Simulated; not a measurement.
Input file for the program: R-BHLYP/def2-TZVPPD on SiH4 (SMILES [SiH4]). Files ending in .json are basis or fitting sets from the Basis Set Exchange.

Input:
```yaml
crystal:
  periodic: [false, false, false]
  atoms:
    - {symbol: Si, position_ang: [0.04975310, 0.05632914, -0.01268721]}
    - {symbol: H, position_ang: [0.11787617, 0.14422935, -1.48874344]}
    - {symbol: H, position_ang: [-1.33638392, -0.25746670, 0.40139849]}
    - {symbol: H, position_ang: [0.45894487, 1.34966639, 0.57991665]}
    - {symbol: H, position_ang: [0.95838262, -1.01139831, 0.46237679]}
basis:
  gaussian:
    orbitals: def2-TZVPPD.json
hamiltonian:
  xc: {name: BHLYP}
scf: {lower_state_search: off}
```

The log:

```
WARN dft: RAYON_NUM_THREADS=1 ignored (pool sized by the plan → 1); use --threads N
Functional definition: BHLYP
these checks for a lower state are left out or cut short: stability, starts, cluster_reference, orbital_swaps, neighbouring_geometries, increment
integrals: 0.02 GiB planned
581 factors; their error is unknown
mean field: 0.30 GiB planned
mean field evaluation 1: about -7942.4193 eV, gradient 6.9e0 eV
mean field evaluation 2: about -7942.5870 eV, gradient 2.4e0 eV
mean field evaluation 4: about -7942.6023 eV, gradient 8.4e-2 eV
mean field evaluation 8: about -7942.6471 eV, gradient 1.8e-4 eV
mean field -7942.64707813 eV, -291.8868964019 hartree, gradient 3.6e-6 eV, S^2 0.000000; 0 other end points of the search recorded, 0 dependent functions left out
reference -7942.64722425 eV, -291.8869017716 hartree; 9, 9 occupied and 107, 107 virtual orbitals, 581 factors
Total energy: -7942.64722425 eV, -291.8869017716 hartree
Checks for a lower state left out: stability, starts, cluster_reference, orbital_swaps, neighbouring_geometries, increment
```

The run converged.

Cost: roughly 0.8 core-seconds.
